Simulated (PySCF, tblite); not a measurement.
# C2H6ClNS, a cluster of ions as drawn: infrared bands, NMR shifts, interaction energy and core binding energies

Wanted: the infrared bands, NMR shifts, interaction energy and core binding energies for `C=C([S-])Cl` with `[NH4+]`.

Programs: tblite 0.8.0 and PySCF 2.14.0. All values are calculated, for the isolated system unless a continuum is named. Atoms count from 0, parts from 1.

## (1) Starting point

11 atoms, charge 0, multiplicity 1; geometry: rigid parts in contact. Parts: 1 = atoms 0–5, `C=C([S-])Cl`, charge -1; 2 = atoms 6–10, `[NH4+]`, charge 1.

## (2) Bringing the parts together with GFN2-xTB

What the job is given:

```
{"job": {"kind": "dock", "xc": "GFN2-xTB", "basis": "xTB"}, "charge": 0, "multiplicity": 1, "parts": [{"atoms": "0-5", "charge": -1, "multiplicity": 1}, {"atoms": "6-10", "charge": 1, "multiplicity": 1}]}
C     -0.702455    -0.267727     0.221690
C      0.513064     0.094600    -0.196184
S      1.673456    -0.785170    -1.011208
Cl     0.925137     1.826015     0.208225
H     -1.364113     0.403574     0.743228
H     -1.045088    -1.271293     0.034249
N      2.707311     2.558825    -2.090352
H      2.775135     3.281514    -2.820657
H      2.930045     1.638980    -2.495933
H      3.373711     2.771144    -1.334595
H      1.750447     2.543939    -1.710153
```

Level: GFN2-xTB search for minima from random contacts, gas phase.

Run with:

```sh
OMP_NUM_THREADS=1 python cluster_run.py task.json out
```

The driver reads the jobs from task.json and runs them one after another.

What it wrote:

```text
step      E/eV     max force
  0    -488.48057    1.287
  1    -488.52562    0.758
  2    -488.56868    0.708
  3    -488.64082    0.941
  4    -488.68356    0.835
  5    -488.72372    0.760
  6    -488.75824    0.654
  7    -488.79511    0.597
  8    -488.83163    0.667
  9    -488.87114    0.634
 10    -488.91304    0.510
 11    -488.94859    0.425
 12    -488.97446    0.409
 13    -488.98917    0.342
 14    -488.99896    0.384
 15    -489.00897    0.299
 16    -489.01587    0.167
 17    -489.01893    0.203
 18    -489.02175    0.222
 19    -489.02674    0.238
 20    -489.03526    0.246
 21    -489.04808    0.326
 22    -489.06288    0.365
 23    -489.07997    0.371
 24    -489.10501    0.687
 25    -489.14521    1.136
 26    -489.17679    1.495
 27    -489.17043    1.742
 28    -489.11481    1.910
 29    -489.11029    3.100
 30    -489.41083    1.133
 31    -489.47894    1.372
 32    -489.51826    2.270
 33    -489.67090    0.842
 34    -489.75563    0.718
 35    -489.79116    0.718
 36    -489.85434    0.919
 37    -489.90110    0.970
 38    -489.93880    0.359
 39    -489.95029    0.292
 40    -489.96169    0.221
 41    -489.96638    0.236
 42    -489.96887    0.176
 43    -489.97162    0.198
 44    -489.97572    0.261
 45    -489.98179    0.297
 46    -489.98918    0.311
 47    -489.99535    0.206
 48    -489.99882    0.141
 49    -490.00029    0.087
 50    -490.00080    0.061
 51    -490.00102    0.039
 52    -490.00121    0.037
 53    -490.00142    0.045
 54    -490.00163    0.038
 55    -490.00180    0.042
 56    -490.00197    0.043
 57    -490.00216    0.043
 58    -490.00236    0.051
 59    -490.00251    0.030
 60    -490.00259    0.028
 61    -490.00266    0.026
 62    -490.00277    0.037
 63    -490.00290    0.038
 64    -490.00301    0.025
 65    -490.00308    0.022
 66    -490.00314    0.023
 67    -490.00323    0.039
 68    -490.00337    0.042
 69    -490.00350    0.037
 70    -490.00357    0.015
 71    -490.00360    0.014

distinct minima (kcal/mol above the one taken): 0.00 1.02 17.37
by PBE0-D3(BJ)/def2-SVP single points: 0.00 1.38 -
binding energy -130.235 kcal/mol
```

Relaxation path:

```
step  energy from step 0 (eV)  largest force (eV/Å)
   0                   0.0000                1.2866
   3                  -0.1603                0.9414
   6                  -0.2777                0.6541
   9                  -0.3906                0.6345
  12                  -0.4939                0.4083
  15                  -0.5284                0.2986
  18                  -0.5412                0.2213
  21                  -0.5675                0.3257
  24                  -0.6244                0.6865
  27                  -0.6899                1.7421
  30                  -0.9303                1.1329
  33                  -1.1903                0.8424
  36                  -1.3738                0.9193
  39                  -1.4697                0.2923
  42                  -1.4883                0.1764
  45                  -1.5012                0.2969
  48                  -1.5183                0.1410
  51                  -1.5204                0.0383
  54                  -1.5211                0.0380
  57                  -1.5216                0.0431
  60                  -1.5220                0.0279
  63                  -1.5223                0.0389
  66                  -1.5226                0.0226
  69                  -1.5229                0.0372
  71                  -1.5230                0.0139
```

Close pairs (by a distance rule), those that changed most:

```
  bond  before (Å)  after (Å)  change (Å)
 S2–H8       3.108      1.369      -1.739
 N6–H8       1.030      1.756      +0.726
C1–Cl3       1.825      1.734      -0.091
 C1–S2       1.669      1.757      +0.088
 N6–H9       1.030      1.012      -0.018
 N6–H7       1.030      1.012      -0.017
N6–H10       1.030      1.012      -0.017
 C0–C1       1.335      1.325      -0.010
```

Bonds of the start that broke: N6–H8.

Bonds that formed: S2–H8.

Contacts between the parts in the structure taken on (a selection, picked against the atoms' radii; other short pairs can be missing):

```
  atoms  distance (Å)  kind (by distance and angle)  angle (°)
S2···H8          1.37              bonding distance          –
```

Minima and a leading contact of each: 0.00 kcal/mol, S2···H8 1.37 Å (bond); 1.02 kcal/mol, S2···H9 1.36 Å (bond); 17.37 kcal/mol, Cl3···H9 1.39 Å (bond).

## (3) Infrared spectrum: GFN2-xTB

What the job is given:

```
{"job": {"kind": "ir", "xc": "GFN2-xTB", "basis": "xTB"}, "charge": 0, "multiplicity": 1, "parts": [{"atoms": "0-5", "charge": -1, "multiplicity": 1}, {"atoms": "6-10", "charge": 1, "multiplicity": 1}]}
C     -0.667283    -0.367157     0.152583
C      0.253703     0.416810    -0.388779
S      1.600290    -0.206481    -1.329931
Cl     0.165325     2.137793    -0.197762
H     -1.488250     0.028054     0.722389
H     -0.604669    -1.432907     0.028967
N      2.922734     2.563379    -1.916612
H      2.431817     3.001791    -2.685804
H      2.197817     0.998283    -1.587866
H      3.905419     2.505537    -2.151510
H      2.819746     3.149300    -1.097365
```

Level: GFN2-xTB harmonic vibrations, gas phase.

What it wrote:

```text
mode    cm-1     km/mol
  1     -41.5      0.25
  2      18.3      5.85
  3      87.0      4.96
  4     192.1     18.19
  5     231.2     17.26
  6     257.7     42.69
  7     316.0     17.40
  8     335.9      5.99
  9     427.8      1.89
 10     573.5      6.38
 11     611.7     46.02
 12     667.4      6.02
 13     752.1      6.32
 14     829.2     34.45
 15     977.3     22.13
 16    1065.6     68.12
 17    1141.8    173.60
 18    1361.2      0.02
 19    1552.5     39.78
 20    1555.8     30.68
 21    1635.9    100.93
 22    1980.0    814.40
 23    3120.7      1.38
 24    3156.4     12.92
 25    3430.6      5.65
 26    3481.0      0.54
 27    3484.7      1.35
```

The strongest bands and the atoms that carry them:

```
cm⁻¹  km/mol                                 atoms
 258    42.7  H9 33 %, H10 18 %, S2 14 %, Cl3 13 %
 612    46.0                               H8 70 %
1066    68.1    C1 29 %, H5 19 %, H4 19 %, H8 16 %
1142   173.6   H10 28 %, H7 27 %, H9 26 %, N6 18 %
1636   100.9                      C1 48 %, C0 46 %
1980   814.4                               H8 96 %
```

Strongest bands of the parts alone (cm⁻¹, km/mol): part 1: 462 (90), 1033 (129), 1617 (156); part 2: 1340 (311), 1340 (311), 1340 (311).

On forming the cluster at 298.15 K and 1 atm (harmonic, kcal/mol): zero-point energy -0.75, all enthalpy terms beyond the electronic energy -1.11, −TΔS +8.54. 1 imaginary mode is left out of these sums, so they are rough.

## (4) NMR shieldings: PBE0/pcSseg-1

Same as in step 3 but for these lines:

```diff
@@ -1,2 +1,2 @@
-{"job": {"kind": "ir", "xc": "GFN2-xTB", "basis": "xTB"}, "charge": 0, "multiplicity": 1, "parts": [{"atoms": "0-5", "charge": -1, "multiplicity": 1}, {"atoms": "6-10", "charge": 1, "multiplicity": 1}]}
+{"job": {"kind": "nmr", "xc": "PBE0", "basis": "pcSseg-1"}, "charge": 0, "multiplicity": 1, "parts": [{"atoms": "0-5", "charge": -1, "multiplicity": 1}, {"atoms": "6-10", "charge": 1, "multiplicity": 1}]}
 C     -0.667283    -0.367157     0.152583
```

Method: GIAO PBE0/pcSseg-1 NMR shielding, non-relativistic, gas phase.

What it wrote:

```text
coarse grid: 10208 points
cycle   1  E = -992.3595264291  dE =  4.143e-01  |g| = 4.465e-01  |ddm| = 2.974e+00
cycle   2  E = -992.3193759477  dE =  4.015e-02  |g| = 6.176e-01  |ddm| = 7.656e-01
cycle   3  E = -992.4044369201  dE = -8.506e-02  |g| = 1.014e-01  |ddm| = 5.227e-01
cycle   4  E = -992.4070725182  dE = -2.636e-03  |g| = 3.124e-02  |ddm| = 1.265e-01
cycle   5  E = -992.4072670028  dE = -1.945e-04  |g| = 1.044e-02  |ddm| = 3.076e-02
cycle   6  E = -992.4072901803  dE = -2.318e-05  |g| = 1.696e-03  |ddm| = 1.121e-02
cycle   7  E = -992.4072906710  dE = -4.907e-07  |g| = 4.845e-04  |ddm| = 2.136e-03
final grid: 89136 points
cycle   8  E = -992.4341536941  dE = -2.374e-05  |g| = 8.435e-03  |ddm| = 2.076e-02
cycle   9  E = -992.4341401026  dE =  1.359e-05  |g| = 1.121e-02  |ddm| = 1.695e-02
cycle  10  E = -992.4341690741  dE = -2.897e-05  |g| = 7.382e-04  |ddm| = 1.047e-02
cycle  11  E = -992.4341691629  dE = -8.875e-08  |g| = 2.953e-04  |ddm| = 9.926e-04
cycle  12  E = -992.4341691829  dE = -2.004e-08  |g| = 8.437e-05  |ddm| = 3.138e-04
cycle  13  E = -992.4341691845  dE = -1.578e-09  |g| = 2.737e-05  |ddm| = 9.505e-05
cycle  14  E = -992.4341691847  dE = -1.928e-10  |g| = 6.687e-06  |ddm| = 3.608e-05
converged SCF energy = -992.4341691847

GIAO shielding tensors (ppm)
atom      isotropic    diamagn.    paramagn.     s11        s22        s33       span
  0 C       71.587     253.125    -181.537    -37.839    108.024    144.577    182.416
  1 C       36.976     258.513    -221.537    -68.988     77.625    102.291    171.279
  2 S      474.085    1056.446    -582.361    260.075    402.785    759.396    499.321
  3 Cl     658.009    1148.703    -490.694    481.546    510.956    981.526    499.981
  4 H       26.370      30.669      -4.300     21.853     24.609     32.646     10.792
  5 H       26.345      30.948      -4.603     22.963     24.271     31.802      8.839
  6 N      232.862     315.200     -82.337    222.926    234.092    241.569     18.643
  7 H       30.622      29.159       1.463     25.017     27.466     39.383     14.366
  8 H       18.713      25.285      -6.572      5.630     11.993     38.517     32.887
  9 H       30.761      27.634       3.127     25.243     25.699     41.341     16.098
 10 H       30.444      30.337       0.107     24.404     28.484     38.444     14.040

== part 1 alone, relaxed ==
coarse grid: 6664 points
cycle   1  E = -935.3243630621  dE =  3.605e-01  |g| = 4.211e-01  |ddm| = 2.486e+00
cycle   2  E = -935.3290976193  dE = -4.735e-03  |g| = 4.516e-01  |ddm| = 1.154e+00
cycle   3  E = -935.3766772465  dE = -4.758e-02  |g| = 1.064e-01  |ddm| = 5.815e-01
cycle   4  E = -935.3795077323  dE = -2.830e-03  |g| = 2.913e-02  |ddm| = 1.535e-01
cycle   5  E = -935.3796996464  dE = -1.919e-04  |g| = 8.208e-03  |ddm| = 3.604e-02
cycle   6  E = -935.3797163805  dE = -1.673e-05  |g| = 1.663e-03  |ddm| = 1.145e-02
cycle   7  E = -935.3797169869  dE = -6.064e-07  |g| = 3.397e-04  |ddm| = 2.075e-03
final grid: 56656 points
cycle   8  E = -935.4053414540  dE = -1.276e-05  |g| = 6.631e-03  |ddm| = 1.594e-02
cycle   9  E = -935.4053234737  dE =  1.798e-05  |g| = 1.008e-02  |ddm| = 1.832e-02
cycle  10  E = -935.4053515105  dE = -2.804e-05  |g| = 9.548e-04  |ddm| = 1.387e-02
cycle  11  E = -935.4053517543  dE = -2.438e-07  |g| = 1.511e-04  |ddm| = 1.542e-03
cycle  12  E = -935.4053517596  dE = -5.327e-09  |g| = 5.934e-05  |ddm| = 2.437e-04
cycle  13  E = -935.4053517606  dE = -9.595e-10  |g| = 1.892e-05  |ddm| = 9.189e-05
converged SCF energy = -935.4053517606

GIAO shielding tensors (ppm)
atom      isotropic    diamagn.    paramagn.     s11        s22        s33       span
  0 C       95.686     252.462    -156.776      8.805    124.125    154.128    145.323
  1 C        7.896     253.607    -245.711   -108.707     39.054     93.342    202.049
  2 S      435.433    1056.722    -621.289    304.144    398.630    603.525    299.381
  3 Cl     590.118    1147.158    -557.040    299.292    412.711   1058.352    759.060
  4 H       27.870      31.176      -3.306     23.576     25.032     35.002     11.426
  5 H       27.775      31.334      -3.559     25.290     26.026     32.010      6.720

== part 2 alone, relaxed ==
coarse grid: 3544 points
cycle   1  E = -56.8150444921  dE =  2.295e-01  |g| = 1.177e-01  |ddm| = 1.537e+00
cycle   2  E = -56.8201589774  dE = -5.114e-03  |g| = 4.620e-02  |ddm| = 1.922e-01
cycle   3  E = -56.8202907080  dE = -1.317e-04  |g| = 4.003e-02  |ddm| = 3.853e-02
cycle   4  E = -56.8205933499  dE = -3.026e-04  |g| = 5.983e-04  |ddm| = 1.746e-02
cycle   5  E = -56.8205934254  dE = -7.544e-08  |g| = 2.934e-05  |ddm| = 4.546e-04
final grid: 32480 points
cycle   6  E = -56.8201182740  dE = -7.486e-06  |g| = 6.614e-03  |ddm| = 8.627e-03
cycle   7  E = -56.8201148778  dE =  3.396e-06  |g| = 7.925e-03  |ddm| = 6.408e-03
cycle   8  E = -56.8201268645  dE = -1.199e-05  |g| = 5.820e-05  |ddm| = 3.477e-03
cycle   9  E = -56.8201268652  dE = -6.226e-10  |g| = 2.847e-06  |ddm| = 2.929e-05
converged SCF energy = -56.8201268652

GIAO shielding tensors (ppm)
atom      isotropic    diamagn.    paramagn.     s11        s22        s33       span
  0 N      230.073     313.353     -83.279    230.063    230.077    230.080      0.016
  1 H       26.122      26.084       0.038     20.815     20.815     36.737     15.922
  2 H       26.122      26.083       0.038     20.814     20.815     36.736     15.922
  3 H       26.120      26.082       0.039     20.813     20.813     36.734     15.921
  4 H       26.120      26.080       0.039     20.812     20.813     36.733     15.921
```

Wall time 64 s (1 thread of Intel Xeon at 2.50GHz, shared host); peak memory 0.61 GiB.

The references, computed at this level on geometries of the same kind, shield at (ppm): $^{1}$H TMS 31.72, $^{13}$C TMS 186.9, $^{15}$N NH3 267.7, $^{33}$S CS2 504, $^{35}$Cl HCl 950. Their shielding less the atom's gives the shift. The references are single molecules in the gas phase, so shifts against H2O, NH3, PH3, H3PO4 or CFCl3 are not on the usual liquid scales and can be off by tens of ppm. Each atom is listed at this fixed geometry, with no averaging over motion; a spectrum would average atoms that exchange fast.

```
atoms  σ (ppm)  δ (ppm)
   C1     37.0    149.9
   C0     71.6    115.3
   H8    18.71    13.00
   H5    26.34     5.37
   H4    26.37     5.35
  H10    30.44     1.27
   H7    30.62     1.10
   H9    30.76     0.96
   S2      474       30
  Cl3      658      292
   N6    232.9     34.9
```

The run also stored atomic charges by several schemes (e):

```
atoms  Mulliken    IAO  Hirshfeld  ESP fit
   C0     -0.06  -0.37      -0.14    -0.42
   C1     -0.35  -0.11      -0.01    -0.02
   S2     -0.06  -0.06      -0.10    -0.30
  Cl3     -0.10  -0.05      -0.03    -0.05
   N6     -0.47  -0.67      -0.22    -0.79
```

Mayer bond orders: C0–C1 1.84, C1–S2 1.08, C1–Cl3 1.01.

(Part 1 of 4 ends here.)
